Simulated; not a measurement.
Input file for the program: R-B2PLYP/def2-TZVPPD on CH4 (SMILES C). Files ending in .json are basis or fitting sets from the Basis Set Exchange.

Input:
```yaml
crystal:
  periodic: [false, false, false]
  atoms:
    - {symbol: C, position_ang: [-0.20440649, -0.04430182, -0.29071696]}
    - {symbol: H, position_ang: [0.37230030, -0.09913342, -1.21308321]}
    - {symbol: H, position_ang: [-0.75803661, 0.89371268, -0.26659162]}
    - {symbol: H, position_ang: [-0.90208411, -0.88016963, -0.25156153]}
    - {symbol: H, position_ang: [0.46781400, -0.09127708, 0.56443765]}
basis:
  gaussian:
    orbitals: def2-TZVPPD.json
hamiltonian:
  xc: {name: B2PLYP}
magnetization: {spin_polarized: false}
correlation: {electrons: outside_noble_gas}
scf: {lower_state_search: off}
```

Output:

```
WARN dft: RAYON_NUM_THREADS=1 ignored (pool sized by the plan → 1); use --threads N
Functional definition: B2PLYP
these checks for a lower state are left out or cut short: stability, starts, cluster_reference, orbital_swaps, neighbouring_geometries, increment
integrals: 0.05 GiB planned
575 factors; integrals over basis functions are off by at most 8.9e-4 eV
mean field: 0.22 GiB planned
mean field evaluation 1: about -1097.1504 eV, gradient 3.6e1 eV
mean field evaluation 2: about -1097.1492 eV, gradient 3.6e1 eV
mean field evaluation 4: about -1099.9720 eV, gradient 6.7e-1 eV
mean field evaluation 8: about -1099.9736 eV, gradient 9.0e-4 eV
mean field -1099.97362355 eV, -40.4232850766 hartree, gradient 7.0e-7 eV, S^2 0.000000; 0 other end points of the search recorded, 0 dependent functions left out
1 core orbitals not correlated
reference -1099.97373602 eV, -40.4232892097 hartree; 4, 4 occupied and 100, 100 virtual orbitals, 575 factors
second order -6.46403136 eV of doubles, -0.00000000 eV of singles
Total energy: -1101.71902449 eV, -40.4874273779 hartree
Checks for a lower state left out: stability, starts, cluster_reference, orbital_swaps, neighbouring_geometries, increment
```

The run converged.

Cost: roughly 1.3 core-seconds.
